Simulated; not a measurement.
The same path of ClH3Si + H2 (7 atoms, charge 0, multiplicity 1) was run twice with different band settings. Lost on the way: Si1–Cl2, H6–H7. Made: Si1–H6, Cl2–H7.

Level of theory: RKS revPBE-D4/def2-SVP.

Relaxed end points:

```xyz
7
Properties=species:S:1:pos:R:3
Si 0.485 0.000 -0.048
Cl 0.518 0.000 2.042
H 1.898 0.000 -0.554
H -0.228 1.233 -0.520
H -0.228 -1.233 -0.520
H -3.087 0.000 1.119
H -2.465 0.000 1.564
```

```xyz
7
Properties=species:S:1:pos:R:3
Si -0.314 0.000 -0.565
Cl -0.349 0.000 3.460
H 0.926 0.000 0.279
H -0.357 1.231 -1.425
H -0.357 -1.231 -1.425
H -1.525 0.000 0.335
H -1.130 0.000 2.423
```

Common settings: movable images 7; climbing image yes; spring 5.0 eV/Å²; optimiser quadratic models (default); force threshold 0.05 eV/Å; iteration limit 60; end points relaxed.

| run | start path |
| --- | --- |
| 1 | through a guess of the saddle point |
| 2 | straight line |

**Question.** What does each run give, and how far can it be trusted?

**Answer.** Run 1: converged after 13 iterations, highest image 2.117 eV above the first end. A vibrational analysis at the climbing image gives 2 clearly imaginary modes (956i, 140i cm⁻¹): a point of higher order. A lower path may pass nearby, or the ends, which weren't checked, may share the extra mode.
Run 2: converged after 14 iterations, highest image 2.117 eV above the first end. Another band between the same ends (7 images) ends at a top of the same energy, where a vibrational analysis finds 2 clearly imaginary modes.
The orbitals stay closed-shell, which can raise the energy where a bond breaks towards radicals; this wasn't checked here.

Wall time of the runs: revPBE-D4/def2-SVP relaxation (2 runs, 7 atoms), 12 to 14 s each; revPBE-D4/def2-SVP vibrational analysis, 21 s; revPBE-D4/def2-SVP path search (2 runs, 7 atoms), 1.8 to 1.9 min each. They ran on one thread of Arm Neoverse V1. Launch command: `dft run input.yaml --threads 1 --pin off --max-ram 2048MiB --backend cpu --events-out ev --progress --plain --runs-dir out`. Each time covers all that its run computed. The hosts were shared with other jobs. The program was a development build.
